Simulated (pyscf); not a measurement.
Three-body step in which H₂ is split between a germylene and a methyl radical: GeH₂ (SMILES [GeH2]) [singlet] + H₂ (SMILES [H][H]) + CH₃• (SMILES [CH3]) → GeH₃• (SMILES [GeH3]) + CH₄ (SMILES C)

Gas phase, doublet surface, charge 0. Bonds broken: H2–H4. Bonds formed: Ge1–H4, H2–C6. Single points on ωB97X-D3(BJ)/def2-SVP structures (PySCF, gas phase).

Transition state (Å):

```xyz
9

Ge    -0.7169    -0.9814     0.0529
H      0.4958     0.8988    -0.2855
H     -1.7140    -0.5826    -1.1199
H      0.2456     0.3795    -1.0001
H      0.2402    -1.8054    -0.9135
C      1.0505     1.9383     0.6327
H      0.1358     2.3117     1.1049
H      1.5445     2.6122    -0.0754
H      1.7052     1.3313     1.2667
```

One imaginary mode, 865i cm⁻¹; descent along it reached the two sides named, in the forms told below.

| bond | change | reactant side (Å) | saddle | product side |
|---|---|---|---|---|
| H2–H4 | breaks | 0.788 | 0.918 | 2.562 |
| Ge1–H4 | forms | 2.093 | 1.972 | 1.539 |
| H2–C6 | forms | 2.6 | 1.494 | 1.099 |

Electronic energies relative to the separated reactants (kcal/mol):

```csv
level,barrier,reaction energy,reverse barrier
ωB97X-D3(BJ)/def2-TZVP,-0.9,-68.7,67.8
PBE/def2-TZVP,-8.5,-67.9,59.4
r²SCAN/def2-TZVP,-4.9,-68.9,63.9
B3LYP-D3(BJ)/def2-TZVP,-2.5,-64.1,61.6
PBE0-D3(BJ)/def2-TZVP,-5.5,-70.1,64.6
M06-2X/def2-TZVP,2.5,-69.1,71.5
ωB97M-D3(BJ)/def2-TZVP,0.5,-66.7,67.2
HF/def2-TZVP,19.8,-59.9,79.7
```

With ωB97M-D3(BJ)/def2-TZVP energies and thermal terms (ideal gas, 1 atm, RRHO with modes under 100 cm⁻¹ raised to 100, one conformer, R ln 2 for chiral ones without a mode under 150 cm⁻¹), in kcal/mol:

```json
[
 {"T (K)": "298", "ΔH‡": "2.6", "ΔG‡": "18.0", "ΔH": "-59.7", "ΔG": "-50.4"},
 {"T (K)": "600", "ΔH‡": "2.4", "ΔG‡": "33.9", "ΔH": "-61.2", "ΔG": "-40.3"},
 {"T (K)": "900", "ΔH‡": "3.3", "ΔG‡": "49.4", "ΔH": "-61.7", "ΔG": "-29.8"},
 {"T (K)": "1200", "ΔH‡": "4.7", "ΔG‡": "64.6", "ΔH": "-61.6", "ΔG": "-19.2"}
]
```

On the reactant side the descent ends in a complex, 7.9 kcal/mol under the separated species and 7.0 kcal/mol under the saddle at ωB97X-D3(BJ)/def2-TZVP. At ωB97X-D3(BJ)/def2-TZVP, PBE, r²SCAN, B3LYP-D3(BJ), PBE0-D3(BJ) the saddle lies under the separated reactants, which points to a path from their complex (located at ωB97X-D3(BJ) alone). This saddle turned up in a search for another step; its sides and bond changes are read from the two ends of the descent. This is the saddle that the search found; another between the same sides may lie lower. Elements up to Kr have no core potential and no relativistic terms here.
